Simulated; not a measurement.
Job for the program: R-B3LYP/def2-TZVPPD on CH2O (SMILES C=O). Files ending in .json are basis or fitting sets from the Basis Set Exchange.

Input:
```yaml
crystal:
  periodic: [false, false, false]
  atoms:
    - {symbol: C, position_ang: [0.17191962, 0.23390376, -0.28015803]}
    - {symbol: O, position_ang: [-0.81601692, -0.03472223, 0.34573301]}
    - {symbol: H, position_ang: [1.15052900, 0.38757413, 0.21128807]}
    - {symbol: H, position_ang: [0.15313179, 0.34125618, -1.38118745]}
basis:
  gaussian:
    orbitals: def2-TZVPPD.json
hamiltonian:
  xc: {name: B3LYP}
scf: {lower_state_search: off}
```

Output:

```
Functional definition: B3LYP
[...]
these checks for a lower state are left out or cut short: stability, starts, cluster_reference, orbital_swaps, neighbouring_geometries, increment
integrals: 0.02 GiB planned
476 factors; their error is unknown
mean field: 0.25 GiB planned
mean field evaluation 1: about -3113.8331 eV, gradient 4.4e1 eV
mean field evaluation 2: about -3105.2122 eV, gradient 8.1e1 eV
mean field evaluation 4: about -3117.2107 eV, gradient 2.9e0 eV
mean field evaluation 8: about -3117.2259 eV, gradient 6.3e-2 eV
mean field -3117.22586728 eV, -114.5559376909 hartree, gradient 5.2e-6 eV, S^2 0.000000; 0 other end points of the search recorded, 0 dependent functions left out
reference -3117.22607817 eV, -114.5559454409 hartree; 8, 8 occupied and 103, 103 virtual orbitals, 476 factors
Total energy: -3117.22607817 eV, -114.5559454409 hartree
Checks for a lower state left out: stability, starts, cluster_reference, orbital_swaps, neighbouring_geometries, increment
```

Self-consistency was reached.

Cost: very roughly 0.4 core-seconds.
